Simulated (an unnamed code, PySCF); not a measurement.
System: sum formula Si₂N₂H₇ (charge 0, doublet). It need not be the lowest isomer of its formula. SMILES: N[SiH]N[SiH3]
Structure (B3LYP-D3(BJ)/def2-TZVP (unnamed code) minimum search):
```xyz
11

N     -2.1659     1.0068     0.4227
Si    -1.1850    -0.2385    -0.2396
N      0.3799    -0.0955     0.4920
Si     1.9556    -0.3290    -0.1924
H     -3.1705     0.9566     0.4327
H     -1.8183     1.9330     0.6225
H     -0.9117    -0.1613    -1.7105
H      0.3536    -0.0013     1.5003
H      2.8875     0.7042     0.3232
H      1.8353    -0.2127    -1.6607
H      2.5391    -1.6536     0.1380
```
Charge 0, spin multiplicity 2.


Wanted: enthalpy of formation at 298 K (from the atomisation energy, B3LYP-D3(BJ)/def2-TZVP harmonic zero-point and thermal terms from PySCF, and the atoms' enthalpies of formation in the G2/97 table, which holds older values for B and Si; no spin-orbit terms, and no core term in the frozen-core levels), in eV. Valence correlation only, unless marked. UHF or UKS for open shells. No spin-orbit coupling. No relativistic terms. The coupled-cluster limit lacks core correlation, which all-electron functionals hold. CBS(X,Y): correlation extrapolated as X^-3; Hartree-Fock from the larger set.

| level | program | enthalpy of formation at 298 K (eV) |
|---|---|---|
| HF/cc-pV(T+d)Z | unnamed code | 10.66 |
| PBE-D3(BJ)/def2-TZVPD | unnamed code + dftd3 | -0.22 |
| B97M-V/def2-TZVPD | unnamed code | -0.01 |
| PBE0-D4/def2-TZVP | unnamed code + dftd4 | 0.36 |
| PBE0/def2-TZVPD | unnamed code | 0.51 |
| r2SCANh-D4/def2-TZVPD | unnamed code + dftd4 | 0.33 |
| LC-wPBE-D4/def2-TZVPD | unnamed code + dftd4 | 0.03 |

What does CCSD(T)/CBS(cc-pV(T+d)Z,cc-pV(Q+d)Z) (unnamed code) give?

-0.08 eV, so LC-wPBE-D4/def2-TZVPD differs from it by 0.11 eV.
